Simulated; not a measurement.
## One molecule, several partners

CO beside different partners, each pair relaxed from a docking trial to one local arrangement, named by its closest contact against the van der Waals radii; a more strongly bound one may exist. Pairs that react, share a proton or have a doubtful reference are left out. Counterpoise interaction energies from the frozen fragments; negative means bound. Gas-phase electronic energies, without zero-point energy, by CCSD(T) at an estimated basis limit (MP2 extrapolated from triple and quadruple zeta, plus CCSD(T) − MP2 in triple zeta); the program, def2-TZVPPD and QZVPPD, frozen cores, on PBE0-D4/def2-TZVP structures. Extrapolation: Hartree–Fock as exp(−7.88 √X), correlation as X^−2.97.

```tsv
partner	closest contact, atom of CO first (Å)	Hartree–Fock limit (kJ/mol)	interaction energy (kJ/mol)
OCS	C···C 3.45	1.1	-3.5
NH₃	C···N 3.12	0.3	-3.4
CH₃NO (SMILES NC=O)	C···H 2.49	-1.7	-9.6
N₂	O···N 3.37	0.7	-1.2
CH₄O (SMILES CO)	C···H 2.30	-0.6	?
CH₂O₂ (SMILES OC=O)	C···H 2.16	-2.8	-12.3
```

What is the interaction energy with CH₄O (SMILES CO)? (To be estimated.)

Computed: -8.1 kJ/mol. It counts from the two fragments frozen as in the pair.

The T1 diagnostic stays at or below 0.019.

For scale, one of the runs: CCSD(T)/def2-TZVPPD, 242 basis functions, launched by `dft run in.yaml --threads 4 --pin off --events-out ev --progress --plain --max-ram 9574MiB`. The run took 2.1 min on 4 CPU threads of an Arm Neoverse V1 (shared host), with 5.1 GiB of host memory at its peak.
